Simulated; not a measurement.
Input (PBE0/def2-TZVPD) for Bi⁺ held in the quintet 6s¹6p³, an excited state (the ion's ground configuration is 6s²6p²):

Input:
```yaml
crystal:
  periodic: [false, false, false]
  atoms:
    - {symbol: Bi, position_ang: [0.00000000, 0.00000000, 0.00000000]}
basis:
  gaussian:
    orbitals: def2-TZVPD
hamiltonian:
  xc: {name: PBE0}
total_charge: 1
magnetization: {spin_polarized: true, initial_magnetization: 4}
scf: {lower_state_search: full}
```

Output:

```
Functional definition: PBE0
integrals: 0.01 GiB planned
430 factors; their error is unknown
mean field: 0.14 GiB planned
mean field evaluation 1: about -5822.9901 eV, gradient 4.9e0 eV
mean field evaluation 2: about -5823.0392 eV, gradient 3.0e0 eV
mean field evaluation 4: about -5823.0628 eV, gradient 7.1e-2 eV
mean field evaluation 8: about -5823.1716 eV, gradient 5.9e-4 eV
mean field evaluation 16: about -5822.7486 eV, gradient 1.0e1 eV
mean field evaluation 32: about -5823.1716 eV, gradient 1.5e-1 eV
mean field -5823.17157874 eV, -213.9976084313 hartree, gradient 3.6e-5 eV, S^2 6.003110; 2 other end points of the search recorded, 0 dependent functions left out
reference -5823.17160601 eV, -213.9976094335 hartree; 13, 9 occupied and 43, 47 virtual orbitals, 430 factors
Total energy: -5823.17160601 eV, -213.9976094335 hartree
```
